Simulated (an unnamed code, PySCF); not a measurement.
Noncovalent pair: HCl (SMILES Cl) (first 2 atoms) with H2S (SMILES S); geometry from B3LYP-D3(BJ)/def2-TZVP.
(charge 0, multiplicity 1):
```xyz
5

Cl     0.5536     0.1862    -0.6266
H      0.4726     0.3489     0.6605
S      0.2802     0.4293     3.0391
H     -0.8509    -0.2950     3.0163
H      1.0503    -0.6622     3.1824
```

Basis-set superposition error: the interaction energy with monomers in their own basis, and in the dimer's basis (counterpoise).

Programs: unnamed code; PySCF for 6-31G* rows, M06-2X.

```csv
level,uncorrected (kcal/mol),counterpoise (kcal/mol),difference
HF/6-31G*,-1.27,-0.67,0.60
r2SCAN/def2-TZVPPD,-4.12,-4.03,0.09
B3LYP/def2-TZVPPD,-2.97,-2.85,0.12
PBE0/def2-TZVPPD,-3.89,-3.77,0.11
M06-2X/def2-TZVPPD,-3.41,-3.25,0.16
CAM-B3LYP/def2-TZVPPD,-3.24,-3.11,0.13
wB97X-V/def2-TZVPPD,-3.61,-3.50,0.11
wB97M-V/def2-TZVPPD,-3.50,-3.38,0.12
SCS-MP2/aug-cc-pV(D+d)Z,-3.49,-2.35,1.14
CCSD/aug-cc-pV(T+d)Z,-3.12,-2.63,0.49
```

The error is largest for SCS-MP2/aug-cc-pV(D+d)Z (1.14 kcal/mol) and smallest for r2SCAN/def2-TZVPPD (0.09 kcal/mol).
